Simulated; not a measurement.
Program: an electronic-structure code. Geometries: PBE0-D4/def2-TZVP. ΔE: electronic, gas phase. CCSD(T)/CBS adds triple-zeta CCSD(T) − MP2 to the extrapolated MP2 energy (def2 sets, frozen cores). This one scheme is used for every species. DFT in def2-TZVPP. B3LYP here is the variant with VWN-RPA as its local correlation; programs differ in this. Each species was taken in one conformer, which may not be the lowest.

Consider the formal loss of a carbene: `OC(F)C1C=C1` → `[CH]F` + `OC1C=C1`.

| species | B3LYP-D4 energy (Eh) |
| --- | --- |
| `OC(F)C1C=C1` | -330.55507 |
| `[CH]F` | -138.47004 |
| `OC1C=C1` | -191.93247 |

Problem. Work out ΔE.

Solution. ΔE = (-138.47004) + (-191.93247) − (-330.55507) = 0.15256 Eh = +4.15 eV. CCSD(T)/CBS gives +4.20 eV.

Largest T1 diagnostic among the species: 0.018.

In def2-TZVPP, CCSD(T) changes the Hartree–Fock value by +0.44 eV (the triples alone add +0.04 eV) and MP2 changes it by +0.73 eV. From PBE to PBE0 (25 % exact exchange), in def2-TZVPP and without D4, ΔE moves by +0.11 eV. The D4 term adds +0.12 eV with B3LYP and +0.07 eV with PBE0; it sums over pairs of atoms, weighted by their polarisabilities, and B3LYP, whose exchange is more repulsive, gets the larger term.

Wall times of runs on species here (3 to 11 atoms): PBE0-D4/def2-TZVPP single point (3 runs), 0.71 to 2.2 s each on 2 to 4 threads; PBE0-D4/def2-TZVP vibrational analysis (2 runs), 5.5 s to 1.7 min each on 2 threads. They ran on Intel Xeon Platinum 8375C or Intel Xeon Platinum 8488C (where recorded). Some hosts were shared, so the times are rough. The program was a development build.
